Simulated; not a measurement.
Atomisation energy: 5 cases among unsaturated hydrocarbons, in kcal/mol, species as SMILES. Set-up: atomisation electronic, to ground-state atoms; dispersion terms only where a functional's name holds one; 6-31G* and kin with 6d, 5d where marked; frozen cores in correlated levels; spin-orbit terms left out; non-relativistic; UHF or UKS for open shells. Basis-set limits of correlation are two-point, X^-3; Hartree-Fock from the larger set. The bracket is a focal-point correction in the basis named. First-principles rows: single points at B3LYP-D3(BJ) geometries.

Coupled cluster is a level with limits of its own, used here on species with T1 under 0.025 (0.045 for open shells) and stable references: (a) RI-MP2/CBS(aug-cc-pVTZ,aug-cc-pVQZ)+[CCSD(T)-MP2]/aug-cc-pVTZ; (b) RI-MP2/CBS(cc-pVTZ,cc-pVQZ)+[CCSD(T)-MP2]/cc-pVTZ; (c) CCSD(T)/CBS(aug-cc-pVTZ,aug-cc-pVQZ); (d) CCSD(T)/CBS(cc-pVTZ,cc-pVQZ).

```
species                 atoms  coupled cluster  difference of B3LYP/6-31G*  difference of PBE0/6-31G*  difference of MP2/STO-3G  difference of r2SCAN-D4/def2-TZVPD (unnamed code + dftd4)  difference of wB97M-V/def2-TZVPD
----------------------  -----  ---------------  -----------------------------------  ----------------------------------  ---------------------------------  ---------------------------------------------------  -----------------------------------------
C#C (C2H2) [acetylene]      4        403.3 (c)                                 -6.5                                -4.2                                6.3                                                 -1.1                                        0.5
C=C (C2H4)                  6        562.1 (d)                                 -1.3                                 0.2                                9.8                                                  0.0                                        0.8
C1CC=1                      7        679.7 (a)                                 -2.7                                 7.9                                3.4                                                  3.6                                        3.1
C=C1CC1                    10        990.6 (b)                                 -1.9                                12.8                               12.8                                                  6.4                                        4.2
C/C=C/C                    12       1156.2 (a)                                 -2.0                                 7.7                               37.0                                                  1.9                                        1.3
```

```
level                                  cases  mean signed difference  mean absolute difference  median absolute difference  largest absolute difference
-------------------------------------  -----  ----------------------  ------------------------  --------------------------  ---------------------------
B3LYP/6-31G*                      5                   -2.88                      2.88                        2.00                          6.5
PBE0/6-31G*                       5                    4.88                      6.56                        7.70                         12.8
MP2/STO-3G                        5                   13.86                     13.86                        9.80                         37.0
r2SCAN-D4/def2-TZVPD (unnamed code + dftd4)      5                    2.16                      2.60                        1.90                          6.4
wB97M-V/def2-TZVPD                5                    1.98                      1.98                        1.30                          4.2
```

B3LYP/6-31G* lies above in 0 of 5 cases and within 2 kcal/mol in 3; mean signed difference -2.88 kcal/mol, mean absolute 2.88 kcal/mol (3.50 over the 3 cases of up to 7 atoms, 1.95 over the larger). These figures hold for the species listed.

How the rows were picked: cases drawn at random among the computed members of the class with clean coupled-cluster diagnostics. The batch they came from held 13 cases of this property in the class: 0 with a tabulated value, 11 with clean coupled cluster alone, 2 with neither, which enter no statistics. The levels are drawn from those run on every case listed, the commonest habits more often. No case is left out for the size of its miss. Left out are saddle points of the reference geometry, anions that the best level run finds unbound, excited spin states, species near biochemistry, 298 K rows of species without real B3LYP wavenumbers, cases with under five habitual levels, runs that failed or that the program found above a lower state of the same kind, table entries that another table contradicts, and a share of species set aside by lot.
